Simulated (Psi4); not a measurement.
# C2HCl3 (trichloroethylene) at HF/STO-3G

Aim: the energy change on altering one bond length of C2HCl3 (trichloroethylene) at HF/STO-3G, from 2 runs. 

The calculation is run with Psi4 1.11.

1 further run of the same task is left out (set aside as unsound or not needed).

### Step 1. The molecule

C2HCl3: 6 atoms, total charge 0, spin state singlet. SMILES: `ClC=C(Cl)Cl`. Geometry: relaxed at PBE0-D4/def2-TZVP.

Bond lengths: Cl1–C2 1.701 Å, C2–C3 1.329 Å, C3–Cl4 1.702 Å, C3–Cl5 1.714 Å, C2–H6 1.081 Å. Angles: Cl1–C2–C3 123.8°, C2–C3–Cl4 124.1°, C2–C3–Cl5 120.1°, Cl4–C3–Cl5 115.8°, Cl1–C2–H6 115.6°, C3–C2–H6 120.6°.

### Step 2. A single-point energy at HF/STO-3G

File input.json:

```json
{
 "schema_name": "qcschema_input",
 "schema_version": 1,
 "molecule": {
  "schema_name": "qcschema_molecule",
  "schema_version": 2,
  "symbols": ["Cl", "C", "C", "Cl", "Cl", "H"],
  "geometry": [-0.16261093, -3.49695709, 2.0251628, 0.50476475, -0.4691812, 1.17406794, -0.31851334, 0.60261476, -0.94280326, -2.16029711, -0.88567684, -3.11904966, 0.46534506, 3.67064182, -1.6201, 1.67131158, 0.57857745, 2.48272218],
  "molecular_charge": 0,
  "molecular_multiplicity": 1,
  "fix_symmetry": "c1"
 },
 "driver": "energy",
 "model": {
  "method": "hf",
  "basis": "STO-3G"
 },
 "keywords": {
  "puream": true,
  "e_convergence": 1e-09,
  "d_convergence": 1e-08,
  "scf_type": "pk",
  "scf_properties": ["MAYER_INDICES", "LOWDIN_CHARGES", "WIBERG_LOWDIN_INDICES"]
 }
}
```

Command:

```console
$ psi4 --qcschema input.json -n 1 --memory 1600MB
```

stdout:

```text
[...]
  Running in c1 symmetry.
[...]
  Nuclear repulsion =  319.881880899650184
[...]
  Multiplicity = 1
[...]
  Nalpha       = 32
  Nbeta        = 32
[...]
    Number of basis functions: 38
[...]
   @RHF iter   1: -1438.92883282910452   -1.39506e+00   1.04212e-02 ADIIS/DIIS
[...]
   @RHF iter  10: -1439.05959662785335   -1.59162e-12   4.60814e-09 DIIS
[...]
    Orbital Energies [Eh]
    ---------------------
    Doubly Occupied:
       1A   -103.773745     2A   -103.770913     3A   -103.762450
       4A    -11.198952     5A    -11.155835     6A    -10.450914
       7A    -10.448835     8A    -10.440414     9A     -7.895464
      10A     -7.893331    11A     -7.889143    12A     -7.889100
      13A     -7.887085    14A     -7.887072    15A     -7.884898
      16A     -7.878806    17A     -7.878639    18A     -1.201111
      19A     -1.107324    20A     -1.058614    21A     -0.941316
      22A     -0.734006    23A     -0.640477    24A     -0.599176
      25A     -0.564240    26A     -0.514656    27A     -0.470105
      28A     -0.450276    29A     -0.445895    30A     -0.434907
      31A     -0.421425    32A     -0.330451
[...]
  @RHF Final Energy: -1439.05959662785335
   => Energetics <=
    Nuclear Repulsion Energy =            319.8818808996501843
    One-Electron Energy =               -2626.0838034543776303
    Two-Electron Energy =                 867.1423259268740367
    Total Energy =                      -1439.0595966278533524
[...]
 Multipole Moments:
 ------------------------------------------------------------------------------------
     Multipole            Electronic (a.u.)      Nuclear  (a.u.)        Total (a.u.)
 ------------------------------------------------------------------------------------
 L = 1.  Multiply by 2.5417464519 to convert [e a0] to [Debye]
 Dipole X            :         -0.9390705            1.2792536            0.3401831
 Dipole Y            :         -0.2078968            0.4645847            0.2566879
 Dipole Z            :         -1.4722152            1.8860095            0.4137944
 Magnitude           :                                                    0.5940025
[...]
```

The result, in JSON:

```text
{
 "driver": "energy",
 "model": {
  "method": "hf",
  "basis": "STO-3G"
 },
 "success": true,
 "return_result": -1439.0595966278534,
 "properties": {
  "calcinfo_nbasis": 38,
  "calcinfo_nmo": 38,
  "calcinfo_nalpha": 32,
  "calcinfo_nbeta": 32,
  "calcinfo_natom": 6,
  "nuclear_repulsion_energy": 319.8818808996502,
  "return_energy": -1439.0595966278534,
  "scf_one_electron_energy": -2626.0838034543776,
  "scf_two_electron_energy": 867.142325926874,
  "scf_dipole_moment": [0.3401831163922835, 0.2566879142295556, 0.4137943571164504],
  "scf_total_energy": -1439.0595966278534,
  "scf_iterations": 10
 }
}
```

It took 1.4 s on 1 thread of Intel Xeon 6975P-C (Granite Rapids), shared host; peak memory 0.18 GiB.

### Step 3. The distorted shape at the same level

File input.inp:

```
memory 1.6 GB

molecule {
  0 1
  Cl    -1.56248225    -4.75428070     0.45476070
  C     -0.89510657    -1.72650481    -0.39633415
  C     -1.71838466    -0.65470884    -2.51320535
  Cl    -3.56016843    -2.14300045    -4.68945175
  Cl    -0.93452626     2.41331821    -3.19050209
  H      1.67131158     0.57857745     2.48272218
  units bohr
  symmetry c1
}

set globals {
  reference     rhf
  puream        true
  e_convergence 1e-09
  d_convergence 1e-08
  scf_type      pk
}

e, wfn = energy('hf/STO-3G', return_wfn=True)
```

Command:

```console
$ psi4 input.inp input.out -n 1
```

input.out (excerpt; [...] marks lines left out):

```text
[...]
  Running in c1 symmetry.
[...]
  Nuclear repulsion =  315.320179011489131
[...]
  Multiplicity = 1
[...]
  Nalpha       = 32
  Nbeta        = 32
[...]
    Number of basis functions: 38
[...]
   @RHF iter   1: -1438.57933691195421   -1.34569e+00   1.14299e-02 DIIS/ADIIS
[...]
   @RHF iter  11: -1438.74766057517581   -3.86535e-12   5.59422e-09 DIIS
[...]
    Orbital Energies [Eh]
    ---------------------
    Doubly Occupied:
       1A   -103.769727     2A   -103.758826     3A   -103.753429
       4A    -11.171634     5A    -11.124487     6A    -10.446922
       7A    -10.436847     8A    -10.432165     9A     -7.891328
      10A     -7.885341    11A     -7.885254    12A     -7.881392
      13A     -7.876658    14A     -7.875083    15A     -7.875046
      16A     -7.870482    17A     -7.870426    18A     -1.182854
      19A     -1.097630    20A     -1.043840    21A     -0.914745
      22A     -0.660550    23A     -0.585121    24A     -0.566293
      25A     -0.549689    26A     -0.466625    27A     -0.459928
      28A     -0.437178    29A     -0.434644    30A     -0.412326
      31A     -0.314883    32A     -0.303906
[...]
  @RHF Final Energy: -1438.74766057517581
   => Energetics <=
    Nuclear Repulsion Energy =            315.3201790114891310
    One-Electron Energy =               -2617.6651566693726636
    Two-Electron Energy =                 863.5973170827077183
    Total Energy =                      -1438.7476605751758143
[...]
 Multipole Moments:
 ------------------------------------------------------------------------------------
     Multipole            Electronic (a.u.)      Nuclear  (a.u.)        Total (a.u.)
 ------------------------------------------------------------------------------------
 L = 1.  Multiply by 2.5417464519 to convert [e a0] to [Debye]
 Dipole X            :         -1.4159067            1.9841070            0.5682003
 Dipole Y            :         -0.8177775            1.0976635            0.2798860
 Dipole Z            :         -1.8874981            2.6767274            0.7892293
 Magnitude           :                                                    1.0119638
[...]
```

It took 1.2 s on 1 thread of Intel Xeon 6975P-C (Granite Rapids), shared host; peak memory 0.18 GiB.

### Step 4. Outcome

At HF/STO-3G:

```
                                                         quantity           value
                                        first shape: total energy  -1439.05960 Eh
                                       first shape: dipole moment          1.51 D
                                         first shape: HOMO energy        -8.99 eV
                                         first shape: LUMO energy         6.16 eV
                                       first shape: HOMO–LUMO gap        15.15 eV
                                    distorted shape: total energy  -1438.74766 Eh
                                   distorted shape: dipole moment          2.57 D
                                     distorted shape: HOMO energy        -8.27 eV
                                     distorted shape: LUMO energy         0.80 eV
                                   distorted shape: HOMO–LUMO gap         9.07 eV
energy change with the C2–H6 bond stretched from 1.081 to 2.378 Å        8.488 eV
```

One bond (distorted shape) is far stretched, which a spin-restricted single reference describes badly; a broken-symmetry solution may lie lower. With the C2–H6 bond stretched from 1.081 to 2.378 Å the energy rises by 8.49 eV (819 kJ/mol). The first shape isn't relaxed at this level, so the change isn't measured from a minimum. A restricted reference can't describe the breaking bond well at this length. The minimal basis adds a large error of its own.
